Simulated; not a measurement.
What does this script print? It uses the DFT code, driven from Python.

`c3h5o2s_disp.py`
```python
# -*- coding: utf-8 -*-
import dft as az
from rdkit import Chem
from rdkit.Chem import AllChem

rd = Chem.AddHs(Chem.MolFromSmiles("C=C([O-])S(C)=O"))
AllChem.EmbedMolecule(rd, randomSeed=246)
AllChem.UFFOptimizeMolecule(rd)
system = az.Crystal.molecule()
for atom, xyz in zip(rd.GetAtoms(), rd.GetConformer().GetPositions()):
    system = system.atom(atom.GetSymbol(), xyz.round(5).tolist())

job = system.calculation().basis(gaussian="def2-SVP").charge(-1)
for name in ["pbe", "revpbe"]:
    for correction in ("d3bj", "d4"):
        data = job.functional(name, dispersion=correction).run(threads=1).report
        print(f"{name:8s} {correction:5s} total {data['free_energy_ev']:.5f} eV, of which dispersion {1000 * data['dispersion']['energy']['ev']:.2f} meV")
```

```console
$ python c3h5o2s_disp.py
pbe      d3bj  total -18098.29122 eV, of which dispersion -269.56 meV
pbe      d4    total -18098.32038 eV, of which dispersion -298.72 meV
revpbe   d3bj  total -18107.62080 eV, of which dispersion -681.22 meV
revpbe   d4    total -18107.89342 eV, of which dispersion -953.85 meV
```

Reading the output:
- Total energies depend on the basis set; only differences at equal settings carry meaning.
- The geometry is a force-field or estimated start, not a minimum of this method, and the basis set is short of its limit. D4 holds the three-body term, and d3bj doesn't.
- Anions want diffuse functions, which this basis lacks.
- Finished in 12 s on 1 thread of Arm Neoverse V2, on a shared host, peak memory 0.27 GiB.
